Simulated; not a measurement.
Rock-salt HfN, relaxed (plane waves) with several semilocal functionals. Each gives its own volume and its own zone-centre TO phonon frequency:

```tsv
level	V0 (Å³/atom)	TO(Γ) frequency (cm⁻¹)	ln V0	ln ω_TO
LDA	11.147	515.1	2.4112	6.2444
r²SCAN	11.584	492.0	2.4496	6.1985
PBE	11.755	478.5	2.4643	6.1707
```

**Question.** Fit a straight line to ln ω_TO against ln V0. What does it predict for PBEsol, whose volume is 11.400 Å³/atom?

**Answer.** With x = ln V0 and y = ln ω_TO: means 2.44170 and 6.20453; Σ(Δx Δy) = -0.002028, Σ(Δx²) = 0.001503, so the slope is -1.35. At x = 2.4336 the line gives y = 6.20453 + (-1.35) × (2.4336 − 2.44170) = 6.2155, or 500.4 cm⁻¹. The run with PBEsol gives 502.2 cm⁻¹, +0.4 % from the line. The rows used scatter about it by up to 0.5 %, while the largest value lies 8 % above the smallest.

The program's density-functional and Hartree–Fock values are scalar-relativistic unless marked +SOC, with PAW data made under PBE.

The program is a code for electronic structure.
